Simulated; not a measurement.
Input file:

```yaml
crystal:
  periodic: [false, false, false]
  atoms:
    - {symbol: F, position_ang: [0.000000, 0.000000, -2.879133]}
    - {symbol: Al, position_ang: [0.000000, 0.000000, -1.230933]}
    - {symbol: Ge, position_ang: [0.000000, 0.000000, 4.110067]}
basis:
  gaussian: {orbitals: STO-3G}
magnetization: {spin_polarized: false, initial_magnetization: 10}
correlation: {method: ccsd_t, electrons: all}
output: {forces: true}
```

```sh
$ dft run in.yaml --threads 1 --pin off --events-out ev --progress --plain --max-ram 2393MiB
```

How does this run end?

Converged. The settings were drawn as a stress test.
```
330 factors; integrals over basis functions are off by at most 2.6e-5 eV
mean field evaluation 1: about -64960.0309 eV, gradient 2.1e1 eV
mean field evaluation 2: about -64960.1379 eV, gradient 2.1e1 eV
mean field evaluation 4: about -64933.7474 eV, gradient 1.2e1 eV
mean field evaluation 8: about -64963.7206 eV, gradient 1.3e-2 eV
mean field evaluation 16: about -64963.5550 eV, gradient 4.5e0 eV
mean field evaluation 32: about -64963.3394 eV, gradient 1.8e-6 eV
mean field evaluation 64: about -64963.3394 eV, gradient 1.8e-6 eV
mean field evaluation 96: about -64963.3392 eV, gradient 5.0e-2 eV
mean field evaluation 128: about -64962.3984 eV, gradient 9.5e-3 eV
mean field evaluation 160: about -64962.0202 eV, gradient 1.3e-3 eV
...
mean field evaluation 576: about -64961.7177 eV, gradient 7.6e0 eV
mean field evaluation 608: about -64962.6772 eV, gradient 2.0e0 eV
determinant -64963.72063522 eV, -2387.3726993528 hartree, with singles and doubles -64963.78016824 eV, -2387.3748871510 hartree
determinant -64963.33936465 eV, -2387.3586879181 hartree, with singles and doubles -64963.39970161 eV, -2387.3609052602 hartree
determinant -64962.40280234 eV, -2387.3242698880 hartree, with singles and doubles -64962.48594736 eV, -2387.3273254108 hartree
determinant -64962.40167589 eV, -2387.3242284914 hartree, with singles and doubles -64962.48482601 eV, -2387.3272842022 hartree
determinant -64962.39842520 eV, -2387.3241090310 hartree, with singles and doubles -64962.48159756 eV, -2387.3271655589 hartree
determinant -64962.02132007 eV, -2387.3102506731 hartree, with singles and doubles -64962.10527484 eV, -2387.3133359540 hartree
determinant -64962.02126144 eV, -2387.3102485186 hartree, with singles and doubles -64962.10521674 eV, -2387.3133338188 hartree
determinant -64962.02022508 eV, -2387.3102104329 hartree, with singles and doubles -64962.10418595 eV, -2387.3132959381 hartree
determinant -64962.01711212 eV, -2387.3100960339 hartree, with singles and doubles -64962.10109685 eV, -2387.3131824155 hartree
determinant -64962.01705353 eV, -2387.3100938807 hartree, with singles and doubles -64962.10103591 eV, -2387.3131801760 hartree
determinant -64960.25140908 eV, -2387.2452076439 hartree, with no singles and doubles
determinant -64960.24951242 eV, -2387.2451379427 hartree, with no singles and doubles
determinant -64960.24397746 eV, -2387.2449345370 hartree, with no singles and doubles
determinant -64963.72063522 eV, -2387.3726993528 hartree, with singles and doubles -64963.78016821 eV, -2387.3748871501 hartree
determinant -64963.33936465 eV, -2387.3586879181 hartree, with singles and doubles -64963.39970164 eV, -2387.3609052613 hartree
reference -64963.72063522 eV, -2387.3726993528 hartree; 32, 22 occupied and 0, 10 virtual orbitals, 330 factors
second order -0.05483932 eV of doubles, -0.00000000 eV of singles
cycle   1  -0.05953299 eV  change    4.5e-9 eV  update   4.2e-6
cycle   2  -0.05953298 eV  change    9.6e-9 eV  update   3.8e-6
cycle   3  -0.05953299 eV  change   -1.0e-8 eV  update   1.4e-6
cycle   4  -0.05953301 eV  change   -1.5e-8 eV  update   2.9e-6
cycle   5  -0.05953300 eV  change    7.7e-9 eV  update   3.4e-7
cycle   6  -0.05953300 eV  change    1.9e-9 eV  update   4.9e-7
cycle   7  -0.05953299 eV  change    4.1e-9 eV  update   2.5e-7
cycle   8  -0.05953300 eV  change   -1.3e-9 eV  update   9.8e-8
perturbative correction -0.00047320 eV, -0.0000173899 hartree
the calculation of the forces begins
Total energy: -64963.78064141 eV, -2387.3749045399 hartree
Atom 0 at     0.000000     0.000000    -2.879133 Å, force    -0.000000     0.000000   -18.695739 eV/Å
Atom 1 at     0.000000     0.000000    -1.230933 Å, force     0.000000    -0.000000    18.694653 eV/Å
Atom 2 at     0.000000     0.000000     4.110067 Å, force     0.000000    -0.000000     0.001086 eV/Å
Dipole moment:     0.000000    -0.000000    -1.796079 e Å
```

The CCSD(T)/STO-3G run behind this (3 atoms in its input) took 21 s (wall time) on one thread of Intel Xeon Platinum 8488C. The host was shared with other jobs. The program was a development build.
